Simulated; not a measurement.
**HNSi, singlet in 6-31G: errors against full CI**

Geometry: a point of a breathe scan, not a stationary point.

```xyz
3

Si    0.0000    0.0000    2.0673
N     0.0000    0.0000   -0.2759
H     0.0000    0.0000   -1.7913
```

Basis 6-31G. Correlated methods freeze the noble-gas cores, which leaves 10 electrons in 18 orbitals. Prefix R: restricted or restricted open-shell reference; prefix U: unrestricted. Active spaces: valence = (10e, 9o) chosen from the atoms' valence shells.

Full CI is exact within this basis and frozen core; it isn't the basis-set limit. The frozen core follows each run's orbitals, which can shift R against U totals by a few meV.

Unrestricted rows (U) aren't spin-pure: their determinants' ⟨S²⟩ exceeds S(S+1) by up to 2.26, so they mix in states of higher spin. Coupled cluster chose its determinant by a search with trial CCSD, here up to 0.78 eV above the lowest Hartree–Fock solution of its kind.

Even UCCSDT lies 0.16 eV above full CI, so the series on this determinant hasn't closed: it hasn't shed the higher spins in its determinant (⟨S²⟩ = 2.26). RHF is unstable: UHF (⟨S²⟩ = 2.26) lies 4.01 eV below the lowest RHF solution. Higher spins weren't run at this geometry and may lie near or lower.

```
UHF ⟨S²⟩                          : 2.258
T1 diagnostic (RCCSD)             : 0.0693
largest doubles amplitude (RCCSD) : 0.321
```

Problem. From what is known of these methods and the diagnostics, rank them by the size of their error in total energy against full CI in 6-31G, smallest first (an estimate: the text doesn't fix the numbers).
A. UCCSD(T)
B. UCCSDT(Q)
C. UCCSD
D. CASSCF (valence space)
E. MRCISD+Q (valence space)

Solution. E (1.55 mEh), B (3.29 mEh), A (11.53 mEh), C (18.27 mEh), D (61.49 mEh).

All errors are against full CI in 6-31G. With T1 at 0.069 and a doubles amplitude of 0.32 one determinant is a poor start. Within each family the higher level lies nearer, as is usual though not guaranteed.

The program itself flagged as in doubt: UCCSD, UCCSDT(Q), UCCSD(T).

The full-CI state has the irrep A1 of C2v, in the program's axes (one component, if the state is degenerate).

Its occupations show that no single determinant describes this state well.

Natural occupations of full CI about the gap: 1.973 1.942 1.866 1.649 1.649 0.348 0.347 0.112 0.064 0.010; effectively unpaired electrons, Σ n²(2−n)², 1.47.

Timing: 24 timed runs behind this (inputs of 3 atoms) took 1.6 s to 8.2 min of wall time each (median 14 s), on one thread of Intel Xeon at 2.5 GHz. Among them: CCSD(T)/6-31G (2 runs), 17 to 34 s each; CCSDT(Q)/6-31G (2 runs), 20 to 42 s each; CCSDTQ/6-31G, 1.7 min. Launch command: `dft run in.yaml --threads 1 --pin off --events-out ev --progress --plain --max-ram 2393MiB`. The times give a sense of scale, and aren't a controlled comparison. The hosts were shared with other jobs. The program was a development build.
